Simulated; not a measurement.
in.yaml

```yaml
crystal:
  periodic: [false, false, false]
  atoms:
    - {symbol: Al, position_ang: [0.000000, 0.000000, 0.000000]}
    - {symbol: N, position_ang: [0.000000, 0.000000, 1.789283]}
basis:
  gaussian: {orbitals: def2-SVPD}
magnetization: {spin_polarized: true, initial_magnetization: 4}
correlation: {method: ccsd, electrons: all}
```

```sh
$ dft run in.yaml --threads 1 --pin off --events-out ev --progress --plain --max-ram 2393MiB
```

Output:

```
406 factors; integrals over basis functions are off by at most 7.5e-4 eV
mean field evaluation 1: about -8056.0292 eV, gradient 6.6e0 eV
mean field evaluation 2: about -8056.0740 eV, gradient 6.7e0 eV
mean field evaluation 4: about -8056.8446 eV, gradient 1.9e0 eV
mean field evaluation 8: about -8057.1858 eV, gradient 5.4e-1 eV
mean field evaluation 16: about -8057.1983 eV, gradient 6.5e-6 eV
mean field evaluation 32: about -8057.1983 eV, gradient 1.8e-3 eV
mean field evaluation 64: about -8056.2346 eV, gradient 5.9e0 eV
mean field evaluation 96: about -8050.8121 eV, gradient 1.7e1 eV
mean field evaluation 128: about -8055.8538 eV, gradient 9.3e-1 eV
mean field evaluation 160: about -8055.5961 eV, gradient 3.2e-2 eV
mean field evaluation 192: about -8054.5290 eV, gradient 5.7e-3 eV
mean field evaluation 224: about -8056.9979 eV, gradient 1.6e0 eV
mean field evaluation 256: about -8055.8946 eV, gradient 7.2e-2 eV
mean field evaluation 288: about -8055.5961 eV, gradient 7.1e-4 eV
mean field evaluation 320: about -8053.4532 eV, gradient 2.6e-2 eV
mean field evaluation 352: about -8050.7707 eV, gradient 1.6e1 eV
mean field evaluation 384: about -8057.1983 eV, gradient 3.0e-3 eV
mean field evaluation 416: about -8057.1976 eV, gradient 1.6e-1 eV
mean field evaluation 448: about -8055.5017 eV, gradient 1.5e0 eV
mean field evaluation 480: about -8053.9084 eV, gradient 1.8e0 eV
mean field -8057.19826816 eV, -296.0965749898 hartree, gradient 6.5e-6 eV, S^2 6.019365; 12 other end points of the search recorded, 0 dependent functions left out
determinant -8057.19826816 eV, -296.0965749898 hartree, with singles and doubles -8061.45168432 eV, -296.2528851504 hartree
determinant -8055.89489276 eV, -296.0486768272 hartree, with singles and doubles -8060.12626540 eV, -296.2041769036 hartree
determinant -8055.59609512 eV, -296.0376962164 hartree, with singles and doubles -8059.76048424 eV, -296.1907346938 hartree
determinant -8054.52901109 eV, -295.9984816015 hartree, with singles and doubles -8059.12914998 eV, -296.1675335879 hartree
reference -8057.19826816 eV, -296.0965749898 hartree; 12, 8 occupied and 32, 36 virtual orbitals, 406 factors
second order -3.65340090 eV of doubles, -0.00000000 eV of singles
cycle   1  -4.26404119 eV  change   -2.5e-1 eV  update   2.5e-2
cycle   2  -4.28530276 eV  change   -2.1e-2 eV  update   9.6e-3
cycle   3  -4.29205211 eV  change   -6.7e-3 eV  update   4.6e-3
cycle   4  -4.29606517 eV  change   -4.0e-3 eV  update   2.3e-3
cycle   5  -4.29775732 eV  change   -1.7e-3 eV  update   1.2e-3
cycle   6  -4.29837531 eV  change   -6.2e-4 eV  update   5.3e-4
cycle   7  -4.29839283 eV  change   -1.8e-5 eV  update   2.1e-4
cycle   8  -4.29835778 eV  change    3.5e-5 eV  update   8.1e-5
cycle   9  -4.29835268 eV  change    5.1e-6 eV  update   3.1e-5
cycle  10  -4.29835179 eV  change    8.9e-7 eV  update   1.1e-5
Total energy: -8061.49661995 eV, -296.2545365047 hartree
```

Ran on 1 thread of Intel Xeon Platinum 8259CL, shared host: 5.5 s wall, 0.16 GiB peak host memory.
